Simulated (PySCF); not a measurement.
Compound: C5H6O.
Numbering: `[CH3:1][c:2]1[cH:3][cH:4][cH:5][o:6]1` (hydrogens: H7, H8, H9 on C1; H10 on C3; H11 on C4; H12 on C5)

Computed with PySCF at wB97X-D/pcSseg-2, non-relativistic, on one gas-phase PBE0-D3(BJ)/def2-TZVP geometry that isn't relaxed in the solvent. The solvent is an IEF-PCM continuum (van der Waals radii × 1.2). Only the electrostatic response of the medium enters.

Gas phase at wB97X-D/pcSseg-2: HOMO -8.12 eV, LUMO 2.18 eV, dipole 0.61 D.

Q: What does the continuum do to the energy, the frontier levels and the dipole at wB97X-D/pcSseg-2 in chloroform?

A: 
```
   solvent      ε  E(solvent) − E(gas) (kJ/mol)  polarisation term (kJ/mol)  distortion of the solute (kJ/mol)  HOMO (eV)  LUMO (eV)  dipole (D)
chloroform  4.711                         -9.16                       -9.89                               0.73      -8.15       2.15        0.76
```

The polarisation term is half the interaction of the solute with the surface charges that it induces; the rest is the cost of distorting the solute's density. The sum is the electrostatic part of solvation alone.

Hardware: Arm Neoverse V1, one thread, no GPU, shared host with 32 logical CPUs at a one-minute load of 15. Cost: 45 s, 1.5 GiB resident at most. This is the whole shielding run at wB97X-D/pcSseg-2 in chloroform, SCF included.

The pairwise dispersion term of wB97X-D wasn't added to the energies; at a given geometry it leaves orbitals and properties as they are.
